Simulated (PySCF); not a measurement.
Spectrum to structure. Method: PySCF 2.14.0, density-fitted response routines, TDDFT B3LYP/def2-SVPD, vertical, gas phase, core orbitals frozen in the response. Geometries: PBE0-D3(BJ)/def2-SVP, one conformer each.

```csv
state,E (eV),f,"main configurations (H = HOMO, L = LUMO)"
S1,5.21,0.489,H→L (96%)
S2,5.74,0.0002,H→L+1 (95%)
S3,5.96,0.0004,H-2→L (99%)
S4,6.03,0.043,"H-1→L (87%), H→L+3 (11%)"
S5,6.26,0.0002,H→L+2 (93%)
S6,6.74,0.010,H→L+4 (90%)
```

Orbital energies (eV): HOMO-3 -9.88, HOMO-2 -8.45, HOMO-1 -8.16, HOMO -6.51, LUMO -1.40, LUMO+1 0.23, LUMO+2 0.74.

Question: Which candidate is it? All have the formula C5H7Cl.
A. `ClC1=CCCC1`
B. `C[C@]1(Cl)C=CC1`
C. `C=C(Cl)/C=C\C`

Answer: C. Its S1, at 5.21 eV, is the lowest among the candidates; the nearest of the others has S1 at 6.05 eV. S1 is HOMO→LUMO (96%). Löwdin shares by element: HOMO carbon 77% or more (atoms not listed hold the other 23%); LUMO carbon 78% or more (atoms not listed hold the other 22%). At the same level the other candidates give, for their lowest levels:
- `ClC1=CCCC1`: 6.05 eV (f 0.004); 6.31 eV (f 0.248); 6.40 eV (f 0.004); 7.02 eV (f 0.003); 7.03 eV (f 0.001); T1 4.05 eV; HOMO -6.66, LUMO -0.12 eV
- `C[C@]1(Cl)C=CC1`: 6.17 eV (f 0.043); 6.36 eV (f 0.004); 6.73 eV (f 0.084); 6.99 eV (f 0.013); 7.16 eV (f 0.059); T1 4.22 eV; HOMO -7.39, LUMO -0.60 eV

The values belong to the conformer `[CH2:1]=[C:2]([Cl:3])/[CH:4]=[CH:5]\[CH3:6]`: C1–C2–C4–C5 -179°.
Triplets come from the Tamm–Dancoff approximation.

Cost: 3 timed runs behind this (TDDFT B3LYP/def2-SVPD; inputs of 13 atoms) needed 36 s to 2.4 min of wall time each, on one thread (processor not recorded).
